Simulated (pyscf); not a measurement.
# Routes from `[CH]1=[CH][CH2]1` + `[H][H]`

Candidate steps break at most two bonds and form at most two, except row 2, which breaks three and was searched from the propyne + H₂ side. Each was searched with GFN2-xTB (tblite) first. PySCF, gas phase, ωB97X-D3(BJ)/def2-SVP geometries. Energies: ωB97M-D3(BJ)/def2-TZVP, kcal/mol, from the separated reactants, singlet surface; ΔG‡ with ideal gas, 1 atm, RRHO with modes under 100 cm⁻¹ raised to 100, one conformer, R ln 2 for chiral ones without a mode under 150 cm⁻¹.

```
products                              type   ΔE‡     ΔE  ΔG‡ 298 K  ΔG‡ 900 K  ν‡ (cm⁻¹)
-------------  ---------------------------  ----  -----  ---------  ---------  ---------
H₂C=CH–CH₃     concerted two-bond exchange  55.0  -70.0       63.7       81.2      1318i
HC≡C–CH₃ + H₂              multi-bond step  72.3  -22.0       77.1       92.7      1756i
```

Row 1: On the product side the descent ends in a point that may be a rotor saddle (no frequency run), 1.9 kcal/mol over the lowest minimum found and 124.8 kcal/mol under the saddle at ωB97X-D3(BJ)/def2-TZVP. 

Plain bond fissions and candidates not yet searched are not listed, and one of them may be faster. Each barrier is that of the saddle found; lower ones may exist. The closed-shell reference of row 2's saddle is unstable to symmetry breaking; treat that row's barrier with care.
